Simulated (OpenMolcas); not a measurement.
# C2H8N2 (1,2-dimethylhydrazine) at HF/ANO-S-VDZP (Cholesky decomposition)

What is the vertical electron affinity of C2H8N2 (1,2-dimethylhydrazine) at HF/ANO-S-VDZP (Cholesky decomposition)? 

The calculation is run with OpenMolcas 26.06.

## Step 1: The molecule

The species is C2H8N2 (12 atoms), typed as a singlet with charge 0. As SMILES, `CNNC`. The shape is that of a GFN2-xTB optimisation.

Bond lengths: C1–N2 1.457 Å, N2–N3 1.409 Å, N3–C4 1.456 Å, C1–H5 1.098 Å, C1–H6 1.088 Å, C1–H7 1.091 Å, N2–H8 1.017 Å, N3–H9 1.017 Å, C4–H10 1.099 Å, C4–H11 1.091 Å, C4–H12 1.088 Å. Some angles: C1–N2–N3 116.8°, N2–N3–C4 116.8°, C1–N2–H8 110.1°, N3–N2–H8 107.4°, N2–C1–H5 114.7°, N2–C1–H6 107.6°, N2–C1–H7 108.4°, N2–N3–H9 107.4°, C4–N3–H9 110.1°, N3–C4–H10 114.7°.

## Step 2: A single-point energy at HF/ANO-S-VDZP (Cholesky decomposition)

Input file job.inp:

```
* C2H8N2 Hartree-Fock
>>> EXPORT MOLCAS_PRINT=2

&GATEWAY
  COORD
  12
  angstrom
  C       -1.110020       0.997050      -0.221620
  N       -0.864130      -0.071800       0.736770
  N        0.477080      -0.462720       0.923380
  C        1.224170      -0.839550      -0.268640
  H       -0.875310       0.742120      -1.263930
  H       -2.163920       1.261090      -0.158000
  H       -0.516310       1.865090       0.069560
  H       -1.390760      -0.902780       0.477500
  H        0.951060       0.295740       1.408280
  H        1.392400      -0.021540      -0.982890
  H        0.685090      -1.641470      -0.775170
  H        2.190640      -1.221240       0.054750
  BASIS=ANO-S-VDZP
  GROUP=NoSym

&SEWARD
  MEDIUM

&SCF
  PRORBITALS=0
```

Launch:

```console
$ export MOLCAS_MEM=1860
$ pymolcas job.inp > job.log
```

Standard output, shortened:

```text
--- Start Module: gateway ---
[...]
--- Stop Module: gateway /rc=_RC_ALL_IS_WELL_ ---
--- Start Module: seward ---
[...]
      Basis functions           96
--- Stop Module: seward /rc=_RC_ALL_IS_WELL_ ---
[...]
--- Start Module: scf ---
[...]
       Convergence after  11 Iterations
[...]
::    Total SCF energy                               -189.2751813907
[...]
      Total spin, S                                     0.0000000000
[...]
      Total electronic charge=   34.000000
      Total            charge=   -0.000000
[...]
      Dipole Moment (debye):
      Origin of the operator (angstrom)=   -0.0628   -0.0868    0.2694
                   X=  4.3735E-01               Y=  6.0445E-01               Z= -1.8776E+00           Total=  2.0204E+00
      Quadrupole Moment (debye*angstrom):
[...]
--- Stop Module: scf /rc=_RC_ALL_IS_WELL_ ---
[...]
```

Run time: 20 s. Hardware: 1 thread of Arm Neoverse N1, shared host; peak memory 0.08 GiB.

## Step 3: The doublet anion

Input file job.input:

```
&GATEWAY
Coord
12
angstrom
C       -1.110020       0.997050      -0.221620
N       -0.864130      -0.071800       0.736770
N        0.477080      -0.462720       0.923380
C        1.224170      -0.839550      -0.268640
H       -0.875310       0.742120      -1.263930
H       -2.163920       1.261090      -0.158000
H       -0.516310       1.865090       0.069560
H       -1.390760      -0.902780       0.477500
H        0.951060       0.295740       1.408280
H        1.392400      -0.021540      -0.982890
H        0.685090      -1.641470      -0.775170
H        2.190640      -1.221240       0.054750
Basis=ANO-S-VDZP
Group=NoSym
&SEWARD
Medium
&SCF
UHF
Charge=-1
Spin=2
PrOrbitals=0
```

Launch:

```console
$ export MOLCAS_MEM=1860
$ pymolcas job.input > job.log
```

Standard output, shortened:

```text
--- Start Module: gateway ---
[...]
--- Stop Module: gateway /rc=_RC_ALL_IS_WELL_ ---
--- Start Module: seward ---
[...]
      Basis functions           96
--- Stop Module: seward /rc=_RC_ALL_IS_WELL_ ---
[...]
--- Start Module: scf ---
[...]
       Convergence after  17 Iterations
[...]
::    Total SCF energy                               -189.1620893902
[...]
      Total spin, S                                     0.5006624913
[...]
      Total electronic charge=   35.000000
      Total            charge=   -1.000000
[...]
      Dipole Moment (debye):
      Origin of the operator (angstrom)=   -0.0628   -0.0868    0.2694
                   X= -3.0425E-01               Y= -4.2713E-01               Z=  1.3206E+00           Total=  1.4209E+00
      Center of Charge (angstrom)
[...]
--- Stop Module: scf /rc=_RC_ALL_IS_WELL_ ---
[...]
```

Wall time 41 s (1 thread of Arm Neoverse N1, shared host); peak memory 0.08 GiB.

## Step 4: What came out

At HF/ANO-S-VDZP (Cholesky decomposition):

| quantity | value |
| --- | --- |
| singlet C2H8N2: total energy | -189.27518 Eh |
| singlet C2H8N2: dipole moment | 2.02 D |
| singlet C2H8N2: HOMO energy | -9.80 eV |
| singlet C2H8N2: LUMO energy | 3.15 eV |
| singlet C2H8N2: HOMO–LUMO gap | 12.94 eV |
| doublet anion: total energy | -189.16209 Eh |
| doublet anion: HOMO energy (highest over α and β) | 3.00 eV |
| doublet anion: LUMO energy (lowest over α and β) | 7.32 eV |
| doublet anion: ⟨S²⟩ | 0.751 |
| vertical electron affinity (to the doublet anion) | -3.077 eV |

The anion lies 3.08 eV (71 kcal/mol) above the neutral: the electron isn't bound at this level, and such a value depends on the basis. Without diffuse functions anions come out too high. Hartree–Fock misses the correlation that binds many anions. Mulliken charges (singlet C2H8N2) run from -0.12 on N2 to +0.09 on H9. The HOMO of this anion lies above zero, so its frontier levels hang on the basis. The HOMO (doublet anion) lies at positive energy, 3.00 eV: the electron is unbound at this level or held by a compact basis; values depend on the basis.
